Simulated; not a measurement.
Born–Oppenheimer molecular dynamics of H2MgS (4 atoms, charge 0, multiplicity 1). It starts from a relaxed structure.

Computed with RKS BLYP-D4/def2-SVP.

* ensemble: NVT, Nosé–Hoover chain
* time step: 1 fs
* steps asked: 166
* set temperature: 500 K
* thermostat: time constant 1 fs, chain length 1
* seed: 743277

Frames 10 fs apart, positions in Å, forces in eV/Å.

Velocities at 0.0 fs (Å/ps):

```
Mg -2.14 0.44 0.11
S 0.49 -1.58 0.41
H 20.44 25.29 -25.63
H 15.75 14.28 9.99
```

```xyz
4
Properties=species:S:1:pos:R:3:forces:R:3 time_fs=0.0 energy_less_start_eV=0.000 T=500
Mg -0.029 -0.788 0.283 0.00 0.00 0.00
S -0.578 1.012 -1.099 0.00 0.00 0.00
H 0.342 -2.115 1.269 0.00 0.00 0.00
H 0.321 1.830 -0.473 0.00 0.00 0.00
4
Properties=species:S:1:pos:R:3:forces:R:3 time_fs=10.0 energy_less_start_eV=0.067 T=492
Mg -0.058 -0.773 0.278 0.37 -0.30 0.17
S -0.567 1.000 -1.090 -0.99 -0.42 -0.76
H 0.675 -2.050 1.133 -0.17 0.01 0.03
H 0.301 1.799 -0.493 0.79 0.70 0.56
4
Properties=species:S:1:pos:R:3:forces:R:3 time_fs=20.0 energy_less_start_eV=0.253 T=473
Mg -0.086 -0.760 0.276 1.16 -1.16 0.68
S -0.559 0.989 -1.088 0.36 1.20 0.10
H 1.022 -2.035 1.035 -0.80 0.62 -0.29
H 0.387 1.807 -0.414 -0.72 -0.66 -0.49
4
Properties=species:S:1:pos:R:3:forces:R:3 time_fs=30.0 energy_less_start_eV=0.404 T=735
Mg -0.084 -0.776 0.291 -0.84 1.16 -0.79
S -0.559 0.995 -1.096 0.77 1.14 0.66
H 0.949 -1.760 0.844 1.15 -1.49 0.97
H 0.437 1.741 -0.344 -1.09 -0.80 -0.84
4
Properties=species:S:1:pos:R:3:forces:R:3 time_fs=40.0 energy_less_start_eV=0.376 T=566
Mg -0.081 -0.790 0.301 0.76 -0.42 0.01
S -0.563 1.016 -1.106 -2.67 -1.73 -1.75
H 1.089 -1.945 1.009 -0.65 0.35 -0.12
H 0.325 1.578 -0.419 2.55 1.80 1.86
4
Properties=species:S:1:pos:R:3:forces:R:3 time_fs=50.0 energy_less_start_eV=0.134 T=635
Mg -0.056 -0.807 0.304 -0.07 0.63 -0.58
S -0.576 1.025 -1.114 0.93 0.32 0.97
H 0.790 -1.951 1.129 0.09 -0.42 0.34
H 0.458 1.701 -0.379 -0.96 -0.54 -0.73
4
Properties=species:S:1:pos:R:3:forces:R:3 time_fs=60.0 energy_less_start_eV=0.051 T=579
Mg -0.038 -0.803 0.293 0.21 -0.11 0.13
S -0.581 1.024 -1.108 0.70 0.30 0.58
H 0.536 -2.094 1.333 -0.22 0.33 -0.29
H 0.427 1.797 -0.486 -0.69 -0.52 -0.43
4
Properties=species:S:1:pos:R:3:forces:R:3 time_fs=70.0 energy_less_start_eV=0.084 T=488
Mg -0.017 -0.798 0.282 -0.14 0.27 -0.07
S -0.582 1.018 -1.096 -1.40 -1.38 -0.74
H 0.174 -2.068 1.365 0.08 -0.13 0.04
H 0.318 1.825 -0.631 1.45 1.24 0.77
4
Properties=species:S:1:pos:R:3:forces:R:3 time_fs=80.0 energy_less_start_eV=0.089 T=515
Mg 0.002 -0.783 0.270 -0.28 -0.27 0.40
S -0.587 1.005 -1.086 0.44 0.56 -0.02
H -0.182 -2.106 1.381 0.22 0.21 -0.25
H 0.372 1.926 -0.667 -0.39 -0.50 -0.13
4
Properties=species:S:1:pos:R:3:forces:R:3 time_fs=90.0 energy_less_start_eV=0.219 T=761
Mg 0.017 -0.766 0.264 -0.37 -0.35 0.35
S -0.593 0.992 -1.077 1.18 1.41 0.08
H -0.442 -2.089 1.253 0.31 0.02 -0.05
H 0.450 1.924 -0.700 -1.11 -1.08 -0.39
4
Properties=species:S:1:pos:R:3:forces:R:3 time_fs=100.0 energy_less_start_eV=0.239 T=281
Mg 0.021 -0.753 0.271 -0.51 -0.64 0.31
S -0.593 0.991 -1.075 -1.37 -0.69 -0.68
H -0.506 -2.181 1.096 0.38 0.16 -0.03
H 0.424 1.739 -0.772 1.50 1.17 0.39
4
Properties=species:S:1:pos:R:3:forces:R:3 time_fs=110.0 energy_less_start_eV=0.142 T=429
Mg 0.009 -0.759 0.283 -0.40 -0.78 0.26
S -0.595 1.000 -1.082 0.91 0.78 0.08
H -0.273 -2.316 1.068 0.30 0.49 -0.14
H 0.575 1.743 -0.813 -0.81 -0.48 -0.20
```

Of the whole run (166 fs, mean temperature of the second half 500 K): The conserved energy stayed within 3.9 meV per atom of its start (net change 0.13 meV per atom), so the integration is sound. A run of 0.17 ps of so small a system gives no equilibrium averages.

Time of the run: 72 s on 1 CPU thread of a shared host.
